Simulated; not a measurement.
Job for the program: R-SVWN5/def2-TZVPPD on NH3 (SMILES N) with ghost functions. Files ending in .json are basis or fitting sets from the Basis Set Exchange.

Input:
```yaml
crystal:
  periodic: [false, false, false]
  atoms:
    - {symbol: N, position_ang: [0.53122399, -0.74494698, 3.07073120]}
    - {symbol: H, position_ang: [1.38666430, -0.19615997, 3.02316728]}
    - {symbol: H, position_ang: [0.07825889, -0.56167718, 3.96121358]}
    - {symbol: H, position_ang: [0.76564514, -1.72999248, 3.01548682]}
basis:
  gaussian:
    orbitals: def2-TZVPPD.json
    ghost_atoms:
      - {symbol: F, position_ang: [0.88015887, 1.42083704, 1.16466787]}
      - {symbol: In, position_ang: [-0.72704925, 0.27460369, 1.39663289]}
      - {symbol: Cl, position_ang: [-2.20336360, 1.29155318, 2.95065230]}
      - {symbol: H, position_ang: [-1.21903755, -0.78506614, 0.15777114]}
hamiltonian:
  xc: {name: SVWN5}
scf: {lower_state_search: off}
```

Output:

```
WARN dft: RAYON_NUM_THREADS=1 ignored (pool sized by the plan → 1); use --threads N
Functional definition: SVWN5
these checks for a lower state are left out or cut short: stability, starts, cluster_reference, orbital_swaps, neighbouring_geometries, increment
integrals: 0.20 GiB planned
1254 factors; their error is unknown
mean field: 1.24 GiB planned
mean field evaluation 1: about -1518.0347 eV, gradient 6.9e1 eV
mean field evaluation 2: about -1487.4576 eV, gradient 1.2e2 eV
mean field evaluation 4: about -1526.7143 eV, gradient 1.8e0 eV
mean field evaluation 8: about -1526.7152 eV, gradient 2.8e-2 eV
mean field -1526.71518468 eV, -56.1057481921 hartree, gradient 1.4e-6 eV, S^2 0.000000; 0 other end points of the search recorded, 0 dependent functions left out
reference -1526.71522551 eV, -56.1057496929 hartree; 5, 5 occupied and 247, 247 virtual orbitals, 1254 factors
Total energy: -1526.71522551 eV, -56.1057496929 hartree
Checks for a lower state left out: stability, starts, cluster_reference, orbital_swaps, neighbouring_geometries, increment
```

The run converged.

Cost: roughly 1.9 core-seconds.
